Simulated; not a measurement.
The gradient vanishes at this geometry of C2F4 (point group D2h).

```xyz
6

F     -1.4686    -0.4406     0.8679
C     -0.6570     0.0520    -0.0354
F     -1.2800     0.6582    -1.0161
C      0.6570    -0.0520     0.0354
F      1.4686     0.4406    -0.8679
F      1.2800    -0.6582     1.0161
```
Charge 0, spin multiplicity 1.

**Question.** Is this stationary point a minimum or a saddle point for PBE0-D3(BJ)/def2-TZVP, restricted as run? Give the evidence from the Hessian.

**Answer.** Minimum. Vibrational wavenumbers (cm⁻¹): 203, 211, 403, 429, 561, 563, 570, 814, 1217, 1372, 1374, 1942. The finite-difference Hessian keeps the D3 coordination weights fixed.
